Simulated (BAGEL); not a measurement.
# HF/6-31G(d) (density fitting with cc-pvqz-jkfit, spherical functions) run of C4H6O2 (vinyl acetate)

What is the vertical singlet–triplet gap of C4H6O2 (vinyl acetate) at HF/6-31G* (density fitting with cc-pvqz-jkfit, spherical functions)? 

Program for the calculation: BAGEL 1.2.2.

1 further run of the same task is left out (it didn't finish). Runs told in other sessions of the task aren't counted.

**1. The system as given**

The species is C4H6O2 (12 atoms), meant as a singlet with charge 0. SMILES: `C=COC(C)=O`. The shape is that of a PBE0-D4/def2-TZVP optimisation. This is one conformer, not always the lowest.

Bond lengths: C1–C2 1.321 Å, C2–O3 1.371 Å, O3–C4 1.359 Å, C4–C5 1.494 Å, C4–O6 1.197 Å, C1–H7 1.083 Å, C1–H8 1.081 Å, C2–H9 1.082 Å, C5–H10 1.092 Å, C5–H11 1.092 Å, C5–H12 1.087 Å. Some angles: C1–C2–O3 120.2°, C2–O3–C4 117.9°, O3–C4–C5 110.1°, O3–C4–O6 123.7°, C5–C4–O6 126.2°, C1–C2–H9 125.2°, O3–C2–H9 114.6°, C2–C1–H7 121.8°, C2–C1–H8 119.4°, C4–C5–H10 109.8°.

**2. The energy at HF/6-31G(d) (density fitting with cc-pvqz-jkfit, spherical functions)**

Contents of input.json:

```json
{ "bagel" : [

{
  "title" : "molecule",
  "basis" : "6-31gs.json",
  "df_basis" : "cc-pvqz-jkfit",
  "angstrom" : true,
  "geometry" : [
    { "atom" : "C", "xyz" : [   -0.556900,   -2.470210,   -0.102110 ] },
    { "atom" : "C", "xyz" : [   -0.484780,   -1.276220,    0.457490 ] },
    { "atom" : "O", "xyz" : [    0.039020,   -0.217470,   -0.239350 ] },
    { "atom" : "C", "xyz" : [    0.091640,    0.989530,    0.383580 ] },
    { "atom" : "C", "xyz" : [    0.688650,    2.012290,   -0.527130 ] },
    { "atom" : "O", "xyz" : [   -0.292210,    1.177020,    1.501360 ] },
    { "atom" : "H", "xyz" : [   -0.210230,   -2.647980,   -1.112260 ] },
    { "atom" : "H", "xyz" : [   -0.972180,   -3.295580,    0.458680 ] },
    { "atom" : "H", "xyz" : [   -0.813730,   -1.036790,    1.460560 ] },
    { "atom" : "H", "xyz" : [    0.091450,    2.090070,   -1.437670 ] },
    { "atom" : "H", "xyz" : [    1.692740,    1.702560,   -0.823080 ] },
    { "atom" : "H", "xyz" : [    0.726510,    2.972770,   -0.020090 ] }
  ]
},
{ "title" : "hf" },
{ "title" : "print", "file" : "orbitals.molden", "orbitals" : true }

]}
```

The basis set 6-31G* is read from a file made from the Basis Set Exchange's data (not shown).

Launch:

```sh
$ BAGEL_NUM_THREADS=1 BAGEL input.json > input.out
```

What it wrote:

```text
* using 1 threads per process

  ===============================================================
  ===============================================================

  *** Geometry ***

  { "atom" : "C", "xyz" : [     -1.052388,     -4.668020,     -0.192960 ] },
  { "atom" : "C", "xyz" : [     -0.916101,     -2.411706,      0.864531 ] },
  { "atom" : "O", "xyz" : [      0.073737,     -0.410959,     -0.452306 ] },
  { "atom" : "C", "xyz" : [      0.173175,      1.869941,      0.724861 ] },
  { "atom" : "C", "xyz" : [      1.301360,      3.802677,     -0.996131 ] },
  { "atom" : "O", "xyz" : [     -0.552197,      2.224245,      2.837159 ] },
  { "atom" : "H", "xyz" : [     -0.397277,     -5.003957,     -2.101867 ] },
  { "atom" : "H", "xyz" : [     -1.837154,     -6.227744,      0.866780 ] },
  { "atom" : "H", "xyz" : [     -1.537727,     -1.959249,      2.760058 ] },
  { "atom" : "H", "xyz" : [      0.172815,      3.949660,     -2.716803 ] },
  { "atom" : "H", "xyz" : [      3.198815,      3.217372,     -1.555396 ] },
  { "atom" : "H", "xyz" : [      1.372905,      5.617721,     -0.037965 ] },

  Number of auxiliary basis functions:      942

  Since a DF basis is specified, we compute 2- and 3-index integrals:
    o Being stored without compression. Storage requirement is 0.069 GB

  Number of basis functions:       96
  Number of electrons      :       46

    * METHOD: MOLECULE                             1.06

  *** RHF ***

  === Nuclear Repulsion ===
   227.3281953671

      * DIIS with orbital gradients will be used.

  === RHF iteration (6-31gs.json) ===
      0       -304.41945360          0.01880689           0.22
      1       -304.59370778          0.01234721           0.21
      2       -304.67496047          0.00205416           0.22
      3       -304.67816146          0.00088428           0.22
      4       -304.67872577          0.00020671           0.21
      5       -304.67878877          0.00010568           0.22
      6       -304.67880625          0.00004556           0.22
      7       -304.67881103          0.00001415           0.22
      8       -304.67881126          0.00000622           0.22
      9       -304.67881128          0.00000225           0.23
     10       -304.67881129          0.00000109           0.21
     11       -304.67881129          0.00000034           0.20
     12       -304.67881129          0.00000017           0.19
     13       -304.67881129          0.00000006           0.19
     14       -304.67881129          0.00000003           0.19
     15       -304.67881129          0.00000001           0.19
    * SCF iteration converged.

    * Permanent dipole moment:
           (   -0.254936,     0.021942,     0.678453) a.u.

    * METHOD: HF                                   3.80

    * METHOD: PRINT                                0.02

  ===============================================================
```

Wall time 5.4 s (1 thread of Arm Neoverse V2, shared host); peak memory 0.23 GiB.

**3. The triplet at the same level**

Contents of hf.json:

```json
{ "bagel": [

{
  "title": "molecule",
  "basis": "6-31gs.json",
  "df_basis": "cc-pvqz-jkfit",
  "angstrom": "true",
  "geometry": [
    { "atom": "C", "xyz": [   -0.556900,   -2.470210,   -0.102110 ] },
    { "atom": "C", "xyz": [   -0.484780,   -1.276220,    0.457490 ] },
    { "atom": "O", "xyz": [    0.039020,   -0.217470,   -0.239350 ] },
    { "atom": "C", "xyz": [    0.091640,    0.989530,    0.383580 ] },
    { "atom": "C", "xyz": [    0.688650,    2.012290,   -0.527130 ] },
    { "atom": "O", "xyz": [   -0.292210,    1.177020,    1.501360 ] },
    { "atom": "H", "xyz": [   -0.210230,   -2.647980,   -1.112260 ] },
    { "atom": "H", "xyz": [   -0.972180,   -3.295580,    0.458680 ] },
    { "atom": "H", "xyz": [   -0.813730,   -1.036790,    1.460560 ] },
    { "atom": "H", "xyz": [    0.091450,    2.090070,   -1.437670 ] },
    { "atom": "H", "xyz": [    1.692740,    1.702560,   -0.823080 ] },
    { "atom": "H", "xyz": [    0.726510,    2.972770,   -0.020090 ] }
  ]
},
{
  "title": "uhf",
  "nopen": 2
},
{
  "title": "print",
  "file": "orbitals.molden",
  "orbitals": "true"
}

]}
```

The basis set 6-31G* is read from a file made from the Basis Set Exchange's data (not shown).

Launch:

```sh
$ BAGEL_NUM_THREADS=1 BAGEL hf.json > hf.out
```

What it wrote:

```text
* using 1 threads per process

  ===============================================================
  ===============================================================

  *** Geometry ***

  { "atom" : "C", "xyz" : [     -1.052388,     -4.668020,     -0.192960 ] },
  { "atom" : "C", "xyz" : [     -0.916101,     -2.411706,      0.864531 ] },
  { "atom" : "O", "xyz" : [      0.073737,     -0.410959,     -0.452306 ] },
  { "atom" : "C", "xyz" : [      0.173175,      1.869941,      0.724861 ] },
  { "atom" : "C", "xyz" : [      1.301360,      3.802677,     -0.996131 ] },
  { "atom" : "O", "xyz" : [     -0.552197,      2.224245,      2.837159 ] },
  { "atom" : "H", "xyz" : [     -0.397277,     -5.003957,     -2.101867 ] },
  { "atom" : "H", "xyz" : [     -1.837154,     -6.227744,      0.866780 ] },
  { "atom" : "H", "xyz" : [     -1.537727,     -1.959249,      2.760058 ] },
  { "atom" : "H", "xyz" : [      0.172815,      3.949660,     -2.716803 ] },
  { "atom" : "H", "xyz" : [      3.198815,      3.217372,     -1.555396 ] },
  { "atom" : "H", "xyz" : [      1.372905,      5.617721,     -0.037965 ] },

  Number of auxiliary basis functions:      942

  Since a DF basis is specified, we compute 2- and 3-index integrals:
    o Being stored without compression. Storage requirement is 0.069 GB

  Number of basis functions:       96
  Number of electrons      :       46

    * METHOD: MOLECULE                             1.09

  *** Open-shell HF ***

  === Nuclear Repulsion ===
   227.3281953671

      * DIIS with orbital gradients will be used.

  === UHF iteration (6-31gs.json) ===
      0       -304.19374343          0.03543923           0.48
      1       -304.36418439          0.02866827           0.48
      2       -304.44613014          0.01897284           0.46
      3       -304.52560102          0.00322824           0.45
      4       -304.53901060          0.00206407           0.46
      5       -304.54572460          0.00118961           0.47
      6       -304.54788300          0.00031309           0.46
      7       -304.54805539          0.00012737           0.45
      8       -304.54809160          0.00004796           0.45
      9       -304.54810421          0.00002163           0.46
     10       -304.54810870          0.00001282           0.41
     11       -304.54811121          0.00000767           0.44
     12       -304.54811310          0.00000537           0.45
     13       -304.54811439          0.00000302           0.45
     14       -304.54811518          0.00000219           0.45
     15       -304.54811577          0.00000172           0.43
     16       -304.54811627          0.00000117           0.45
     17       -304.54811662          0.00000058           0.43
     18       -304.54811666          0.00000024           0.44
     19       -304.54811666          0.00000011           0.47
     20       -304.54811666          0.00000005           0.45
     21       -304.54811666          0.00000002           0.45
     22       -304.54811666          0.00000001           0.45
     23       -304.54811666          0.00000001           0.46
    * SCF iteration converged.

    * S^2 (UHF) is 2.0204

    * Permanent dipole moment:
           (   -0.239336,     0.171685,     0.731686) a.u.

    * METHOD: UHF                                 11.29

    * METHOD: PRINT                                0.02

  ===============================================================
```

Run time: 13 s. Hardware: 1 thread of Arm Neoverse V2, shared host; peak memory 0.23 GiB.

**4. What came out**

At HF/6-31G* (density fitting with cc-pvqz-jkfit, spherical functions):

```
                                        quantity          value
                           singlet: total energy  -304.67881 Eh
                          singlet: dipole moment         1.84 D
                            singlet: HOMO energy       -9.76 eV
                            singlet: LUMO energy        4.36 eV
                          singlet: HOMO–LUMO gap       14.12 eV
                           triplet: total energy  -304.54812 Eh
                          triplet: dipole moment         2.00 D
                                   triplet: ⟨S²⟩          2.020
vertical energy of the triplet above the singlet       3.556 eV
```

At this shape the triplet lies 3.56 eV (343 kJ/mol) above the singlet.
